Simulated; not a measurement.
Which is lower?

Two relaxed structures of C2H4NS (charge +1), singlet (PBE0-D4/def2-TZVP; forces vanish, vibrations not checked).

A:

```xyz
8
angstrom
C -0.0876 0.8828 0.3337
N -0.3141 -0.3597 0.1545
C 0.6601 -1.3534 -0.2560
S 2.1839 -1.0352 -0.5476
H 0.1896 -2.3319 -0.3306
H -0.8980 1.5343 0.6424
H 0.9220 1.2529 0.1692
H -1.2592 -0.7094 0.3076
```

B:

C1  (-0.427, 0.890, -0.153)
N2  (-0.214, -0.520, 0.238)
C3  (0.878, -1.141, 0.091)
S4  (2.189, -1.862, -0.094)
H5  (-1.224, 0.924, -0.895)
H6  (-0.702, 1.455, 0.736)
H7  (0.496, 1.280, -0.575)
H8  (-0.995, -1.026, 0.652)
(Å)

Basis: def2-TZVPP; cores frozen in the correlated methods. B3LYP uses VWN-RPA correlation.

Q: Which structure is lower at CCSD(T), and by how much? (An estimate is asked for; the value comes from the calculation.)

A: By the calculation: B, by 46.3 kJ/mol (electronic energy, against the other). By their contacts, A is C₂H₄NS ([CH2][NH][CH][S]), total charge +1 and B is C₂H₄NS ([CH3][NH][C][S]), total charge +1.

All methods give the same order:

```csv
method,E(B) − E(A) (kJ/mol)
PBE-D4,-60.2
r2SCAN-D4,-64.7
PBE0-D4,-55.9
B3LYP-D4,-54.7
wB97M-V,-49.6
HF,-35.9
MP2,-64.8
CCSD,-44.0
CCSD(T),-46.3
```

T1 diagnostic: at most 0.019. The restricted Hartree–Fock reference is unstable towards an unrestricted one at one or more of these structures.

Labels in which every atom is bracketed show which atoms are joined, not bond orders.

For scale, one of the runs: CCSD(T)/def2-TZVPP, 191 basis functions, launched by `dft run in.yaml --threads 2 --pin off --events-out ev --progress --plain --max-ram 4352MiB`. Time: 88 s of wall clock on 2 CPU threads of an Arm Neoverse N1; the host was shared. Peak host memory: 2.1 GiB.
